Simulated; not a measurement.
Bond length: B3LYP/6-31G* against CCSD(T) for 8 species with Al–H bonds (Å; each level at its own relaxed geometries; where no basis is named, def2-TZVP; correlated levels with the program's default frozen cores; DFT functionals carry a dispersion term only where D3 is named; B3LYP without a tag has the VWN-RPA local term).

```csv
species,quantity,B3LYP/6-31G*,CCSD(T),B3LYP/6-31G* − CCSD(T)
"AlH3, singlet",mean Al–H bond,1.589,1.581,+0.008
"[AlHCl]+, singlet",mean Al–H bond,1.552,1.546,+0.006
"[AlHF]+, singlet",mean Al–H bond,1.551,1.544,+0.007
"[Al(Me)H]+, singlet",mean Al–H bond,1.562,1.555,+0.007
"AlH2F, singlet",mean Al–H bond,1.581,1.571,+0.010
"[AlH(OH)]+, singlet",mean Al–H bond,1.547,1.543,+0.004
"[AlH2]+, singlet",mean Al–H bond,1.557,1.550,+0.007
"AlH, singlet",mean Al–H bond,1.673,1.648,+0.025
```

Over these rows B3LYP/6-31G* lies above CCSD(T) in 8 and below it in 0. Mean signed difference +0.009 Å (median +0.007), mean absolute 0.009 Å. Range: +0.004 ([AlH(OH)]+, singlet) to +0.025 (AlH, singlet); nearest: [AlH(OH)]+, singlet.

CCSD(T) is a level with limits of its own, so these are differences from it and not errors. How the rows were picked: each rests on the lowest structure that CCSD(T) found for a species, here main-group singlets alone whose bonds of this kind lie within 0.06 Å of each other, and only if it has the bonds drawn (isomer and cluster sets apart). 8 such values of this class stand on points that pass the checks (modes over 15 cm⁻¹, clear bonding, no singlet with degenerate open orbitals and, where defined, T1 under 0.022 for singlets or 0.03 for open shells and <S²> within 0.1 of the pure value); d metals and atoms beyond krypton are not taken. For 8 of them B3LYP/6-31G* reaches like points (same bonds, angles within 12°, torsions within 30°, angle sums at three-coordinate atoms within 8°) that pass too. All of them are shown. Differences are taken before rounding.

AlH, singlet: The log notes that the restricted HF determinant, a minimum among restricted ones, is lowered by spin polarisation, as is common in HF with low-lying triplets, stretched bonds or diradicals.
